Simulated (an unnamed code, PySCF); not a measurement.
System: NO (charge -1, triplet). 
Coordinates optimised at B3LYP-D3(BJ)/def2-TZVP (unnamed code):
```
N
O 1 1.2666
```
Charge -1, spin multiplicity 3.

Total electronic energies in hartree. Conventions: valence correlation only, UHF/UKS for unpaired electrons, spin-orbit terms neglected. Non-relativistic. CBS(X,Y): correlation extrapolated as X^-3; Hartree-Fock from the larger set.

```csv
level,program,energy (Eh)
HF/STO-3G,unnamed code,-127.33870
HF/def2-TZVPD,PySCF,…
RI-HF/aug-cc-pVTZ,unnamed code,-129.28521
r2SCAN-D4/def2-TZVPD,unnamed code + dftd4,-129.88806
PBE0-D3(BJ)/def2-TZVP,unnamed code + dftd3,-129.80304
TPSSh/def2-TZVPD,PySCF,-129.95032
r2SCANh/def2-TZVPD,unnamed code,-129.87822
MN15-D3(BJ)/def2-TZVPD,PySCF + dftd3,-129.81011
HSE06/def2-TZVPD,unnamed code,-129.80307
PBE-QIDH/def2-TZVPD,unnamed code,-129.78290
MP2/6-31G,unnamed code,-129.36722
MP2/def2-SVPD,unnamed code,…
MP2/cc-pwCVTZ,unnamed code,-129.67605
MP2/def2-QZVPPD,unnamed code,-129.72710
RI-MP2/cc-pVTZ,unnamed code,-129.66656
"RI-MP2/CBS(aug-cc-pVTZ,aug-cc-pVQZ)",unnamed code,-129.7523
SCS-MP2/aug-cc-pVDZ,unnamed code,…
SCS-MP2/cc-pVTZ,unnamed code,-129.65051
SCS-MP2/def2-TZVPPD,unnamed code,-129.67389
SCS-MP2/aug-cc-pVQZ,unnamed code,-129.71849
CCSD/cc-pV5Z,unnamed code,-129.74063
CCSD(T)/aug-cc-pVTZ,unnamed code,-129.72581
"CCSD(T)/CBS(aug-cc-pVTZ,aug-cc-pVQZ)",unnamed code,-129.7759
```

Q: Some entries are withheld; supply them.

A: 
- HF/def2-TZVPD, energy (Eh): -129.28820
- MP2/def2-SVPD, energy (Eh): -129.46338
- SCS-MP2/aug-cc-pVDZ, energy (Eh): -129.58022
